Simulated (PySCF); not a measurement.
Property card for `Cc1ncno1`

C₃H₄N₂O.
Bonds: C1–C2, C2–N3 (aromatic), N3–C4 (aromatic), C4–N5 (aromatic), N5–O6 (aromatic), C2–O6 (aromatic). Hydrogens: H7, H8, H9 on C1; H10 on C4.

Some functional groups and rings: pyridine-type ring nitrogen and aromatic ring with oxygen.

From GFN2-xTB geometry:

| Quantity | Value |
| --- | --- |
| Point group of the GFN2-xTB geometry | Cs |
| Rotational constants A, B, C of the GFN2-xTB geometry | 9.807, 3.781, 2.776 GHz |

From PBE0/def2-SVPD ground state and vertical TDDFT (core frozen in the response) (PySCF):

| Property | Result |
| --- | --- |
| Dipole moment | 2.03 D |
| HOMO energy | -8.36 eV |
| LUMO energy | -0.75 eV |
| HOMO–LUMO gap | 7.61 eV |
| Lowest singlet excitation | 6.01 eV (206 nm, f = 0.005) |
| Strongest line among the 8 lowest singlet transitions | S2 at 6.98 eV (178 nm, f = 0.189) |
| Lowest triplet excitation (Tamm–Dancoff) | 4.58 eV |
| Static isotropic polarisability | 48.9 au |
| Electronic spatial extent ⟨r²⟩ about the centre of nuclear charge | 454 bohr² |

PBE0/pcSseg-1 ground state and GIAO shieldings, non-relativistic (PySCF):

| Quantity | Value |
| --- | --- |
| Lowest Hirshfeld atomic charge | -0.21 e on N3 |
| Highest Hirshfeld atomic charge | +0.15 e on C2 |
| 13C chemical shifts (computed TMS as zero) by class | 183.8 (C2), 162.7 (C4), 14.6 (C1) ppm |
| 1H chemical shifts (computed TMS as zero) by class | 8.32 (H10), 2.79 (H7/H8/H9) ppm |
| Isotropic shieldings of nuclei other than C and H, by class | -138 (N5), -13 (N3), -81 (O6) ppm |
| Mayer bond orders between heavy atoms | C1–C2 1.05, C2–N3 1.63, N3–C4 1.29, C4–N5 1.69, N5–O6 0.99, O6–C2 1.11 |

From B3LYP/pcJ-1 indirect spin-spin coupling, non-relativistic, gas phase; spin–dipole term left out for some pairs (PySCF):

| Property | Result |
| --- | --- |
| Largest of the computed one-bond spin–spin couplings (means over like bonds) | 13C–1H +219.4 (C4–H10), 13C–1H +137.1 (C1–H7 and 2 like it), 13C–13C +64.2 (C1–C2), 17O–13C +44.1 (O6–C2), 17O–15N -43.2 (O6–N5), 15N–13C +5.3 (N5–C4), 15N–13C +5.0 (N3–C4), 15N–13C +0.3 (N3–C2) Hz |

delta-SCF UKS SCAN, pcX-2 on the ionised atom, pcseg-1 elsewhere, spin-free X2C (PySCF):

| Item | Value |
| --- | --- |
| Core binding energies | C1s 291.9 (C1), C1s 292.6 (C4), C1s 293.7 (C2), N1s 405.4 (N3), N1s 406.4 (N5), O1s 540.9 (O6) eV |

Monoisotopic mass (most abundant isotopes): 84.0324 u.

A dipole of 2.03 D is allowed in Cs, and pure rotational transitions are dipole-allowed. The dipole equals about 6.8 × 10⁻³⁰ C·m (1 D = 3.33564 × 10⁻³⁰ C·m). With B = h/(8π²I), that is 505.379 GHz u Å² over I, the principal moments of inertia are 51.5, 133.7 and 182.1 u Å² (most abundant isotopes); the inertial defect Ic − Ia − Ib is -3.1 u Å² (zero for a rigid planar frame, negative otherwise). S1 lies 1.60 eV below the HOMO–LUMO gap; its leading configuration is HOMO−1→LUMO, weight 0.99. The polarisability is 7.25 Å³ as a volume (1 au = 0.148185 Å³), or 1.11 au for each of the 44 electrons.

 NMR classes are plain means over equivalent atoms (diastereotopic ones count apart unless rotation or inversion swaps them), as if these changed places fast; in this geometry the members of some classes differ.

Cost: 4 timed runs behind this (inputs of 10 atoms) took 6.9 to 52 s of wall time each, on one thread (processor not recorded). Among them: PBE0/pcSseg-1 NMR shielding, 6.9 s; TDDFT PBE0/def2-SVPD, 15 s; B3LYP/pcJ-1 indirect spin-spin coupling, 16 s. This isn't a like-for-like benchmark.
